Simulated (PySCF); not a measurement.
Delta-SCF ions had no search for a lower state. Excitations are Tamm–Dancoff values on a coarser integration grid. The basis has no diffuse functions, so Rydberg states are missing or too high.

C$_{4}$H$_{6}$, SMILES `C1[C@H]2C[C@@H]12` (charge 0, multiplicity 1)

Method: CAM-B3LYP-D3(BJ)/def2-TZVP (PySCF).

- HOMO: -8.41 eV
- dipole moment: 0.148 e·Å
- LUMO: 2.61 eV
- HOMO–LUMO gap: 11.02 eV
- S1 excitation (TDA): 7.62 eV
- S1 oscillator strength: 0.004
- brightest of the four lowest singlets (TDA): 8.18 eV
- T1 excitation (TDA): 6.83 eV
- S1–T1 gap (TDA): 0.79 eV
- vertical ionisation energy (Delta-SCF): 9.36 eV
- total energy: -155.9149 Ha
- cost: around 2.1 core-minutes (rough)

Bond lengths (Å): C1–C2 1.489, C1–C4 1.489, C1–H5 1.088, C1–H6 1.084, C2–C3 1.489, C2–C4 1.472, C2–H7 1.075, C3–C4 1.489, C3–H8 1.088, C3–H9 1.084, C4–H10 1.075. Angles (°): C2–C1–C4 59.2, C2–C1–H5 119.2, C2–C1–H6 117.0, C4–C1–H5 119.2, C4–C1–H6 117.0, H5–C1–H6 114.4, C1–C2–C3 98.5, C1–C2–C4 60.4, C1–C2–H7 130.1, C3–C2–C4 60.4, C3–C2–H7 130.1, C4–C2–H7 130.0, C2–C3–C4 59.2, C2–C3–H8 119.2, C2–C3–H9 117.0, C4–C3–H8 119.2, C4–C3–H9 117.0, H8–C3–H9 114.4, C1–C4–C2 60.4, C1–C4–C3 98.5, C1–C4–H10 130.1, C2–C4–C3 60.4, C2–C4–H10 130.0, C3–C4–H10 130.1.
Charge 0, spin multiplicity 1.
